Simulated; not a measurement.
System: C5H9 (charge 0, doublet). It need not be the lowest isomer of its formula. 
Structure (B3LYP-D3(BJ)/def2-TZVP minimum search):
```
C
C 1 1.3807
H 2 1.0810 1 121.56
H 2 1.0823 3 117.49 1 180.00
C 1 1.3923 2 120.67 3 180.00
H 5 1.0854 1 117.09 2 0.00
C 5 1.4888 6 116.49 1 -180.00
H 7 1.0890 5 112.74 6 180.00
H 7 1.0962 8 107.75 5 123.02
H 7 1.0962 8 107.75 9 113.96
C 1 1.5123 2 119.04 3 0.00
H 11 1.0890 1 110.80 2 0.00
H 11 1.0921 12 107.91 1 122.20
H 11 1.0921 12 107.91 13 115.60
```
Charge 0, spin multiplicity 2.
Markedly spin-contaminated UHF reference, which strains HF, MP2 and, less, CCSD(T): [CH2]/C(C)=C/C.

Quantity: enthalpy of formation at 298 K (from the atomisation energy, B3LYP-D3(BJ)/def2-TZVP harmonic zero-point and thermal terms from the program, and the atoms' enthalpies of formation in the G2/97 table; no spin-orbit terms, and no core term in the frozen-core levels), in eV. Cores are frozen in the correlated levels unless marked. Open shells are spin-unrestricted. Spin-orbit coupling is left out. No relativistic terms. The coupled-cluster limit lacks core correlation, which all-electron functionals hold. Basis-set limits of correlation are two-point, X^-3; Hartree-Fock from the larger set.

```csv
level,program,enthalpy of formation at 298 K (eV)
HF/6-31G*,unnamed code,15.14
```

Q: What does CCSD(T)/CBS(cc-pVTZ,cc-pVQZ) give?

A: 1.31 eV, so HF/6-31G* differs from it by 13.83 eV.
